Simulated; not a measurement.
in.yaml

```yaml
crystal:
  periodic: [false, false, false]
  atoms:
    - {symbol: Cl, position_ang: [0.000000, 0.000000, 0.000000]}
    - {symbol: Mg, position_ang: [0.000000, 0.000000, 2.296700]}
basis:
  gaussian: {orbitals: pcseg-2}
magnetization: {spin_polarized: false, initial_magnetization: 3}
hamiltonian: {xc: {name: PBE}}
correlation: {method: bccd, electrons: outside_noble_gas}
accuracy: high
scf: {lower_state_search: off}
output: {forces: true}
```

```sh
$ dft run in.yaml --threads 1 --pin off --events-out ev --progress --plain --max-ram 2393MiB
```

The program prints:

```
these checks for a lower state are left out or cut short: starts, cluster_reference, orbital_swaps, neighbouring_geometries, increment
770 factors; integrals over basis functions are off by at most 3.1e-9 eV
mean field evaluation 1: about -17954.1303 eV, gradient 6.1e0 eV
mean field evaluation 2: about -17954.1270 eV, gradient 6.1e0 eV
mean field evaluation 4: about -17954.1583 eV, gradient 6.2e0 eV
mean field evaluation 8: about -17954.1596 eV, gradient 6.1e0 eV
mean field evaluation 16: about -17954.3829 eV, gradient 1.7e-2 eV
mean field -17954.38111222 eV, -659.8113359574 hartree, gradient 1.2e-8 eV, S^2 3.750000; 0 other end points of the search recorded, 0 dependent functions left out
10 core orbitals not correlated: weight in the atoms' cores, before any rotation towards them, 1.000 or more for the frozen orbitals, at most 0.000 for the correlated occupied ones
reference -17931.55421484 eV, -658.9724629515 hartree; 6, 3 occupied and 37, 40 virtual orbitals, 770 factors
second order -4.39314408 eV of doubles, -0.21828845 eV of singles
cycle   1  -5.07305854 eV  change   -4.6e-1 eV  update   4.1e-2
cycle   2  -5.19316202 eV  change   -1.2e-1 eV  update   1.3e-2
cycle   3  -5.20405908 eV  change   -1.1e-2 eV  update   4.4e-3
cycle   4  -5.20351379 eV  change    5.5e-4 eV  update   2.7e-3
cycle   5  -5.20356841 eV  change   -5.5e-5 eV  update   1.8e-3
...
cycle  21  -5.20428291 eV  change  -2.2e-10 eV  update   2.3e-8
cycle  22  -5.20428290 eV  change    2.4e-9 eV  update   1.4e-8
cycle  23  -5.20428287 eV  change    3.2e-8 eV  update   5.6e-8
cycle  24  -5.20428285 eV  change    1.8e-8 eV  update   1.9e-8
cycle  25  -5.20428285 eV  change    3.0e-9 eV  update   6.3e-9
cycle  26  -5.20428285 eV  change   2.3e-10 eV  update   3.3e-9
cycle  27  -5.20428285 eV  change   4.2e-10 eV  update   2.1e-9
cycle  28  -5.20428285 eV  change   6.8e-11 eV  update   1.4e-9
cycle  29  -5.20428285 eV  change  -5.1e-11 eV  update   1.2e-9
cycle  30  -5.20428285 eV  change  -8.3e-11 eV  update   1.1e-9
the calculation of the forces begins
Total energy: -17936.75849769 eV, -659.1637168186 hartree
Atom 0 at     0.000000     0.000000     0.000000 Å, force    -0.000000    -0.000000    -2.154833 eV/Å
Atom 1 at     0.000000     0.000000     2.296700 Å, force     0.000000     0.000000     2.154833 eV/Å
Dipole moment:    -0.000000     0.000000    -0.699313 e Å
Checks for a lower state left out: starts, cluster_reference, orbital_swaps, neighbouring_geometries, increment
```

Forces (eV/Å):
```
Cl   0.000  0.000 -2.155
Mg   0.000  0.000  2.155
```

Ran on 1 thread of Arm Neoverse V1, shared host: 22 s wall, 0.31 GiB peak host memory.
